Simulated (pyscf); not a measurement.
:HSi–Cl [singlet] + H₂ + NH₂• → •H₂Si–Cl + NH₃, a three-body step in which H₂ is split, one H going to Si and the other to N (doublet surface; H–H broken, H–Si, H–N formed). PySCF, gas phase, ωB97X-D3(BJ)/def2-SVP geometries. Energies in eV from the separated reactants.

Small-basis levels: PySCF, no dispersion term, spherical d functions. Open shells are spin-unrestricted. 

Task: Quick SVWN5/6-31G* single points give ΔE‡ = -0.55 eV and ΔE = -3.57 eV. What does ωB97M-D3(BJ)/def2-TZVP give, and how far is the quick result from it?

Result: ωB97M-D3(BJ)/def2-TZVP gives ΔE‡ = 0.29 eV and ΔE = -2.91 eV. SVWN5/6-31G* lies 0.84 eV under it in the barrier and 0.65 eV under it in the reaction energy, so on this step it does not hold to within 0.13 eV. At SVWN5/6-31G* this geometry lies under one side, so its ΔE‡ may be no barrier of that level. ωB97M-D3(BJ)/def2-TZVP has limits of its own. This is the saddle that the search found; another between the same sides may lie lower.
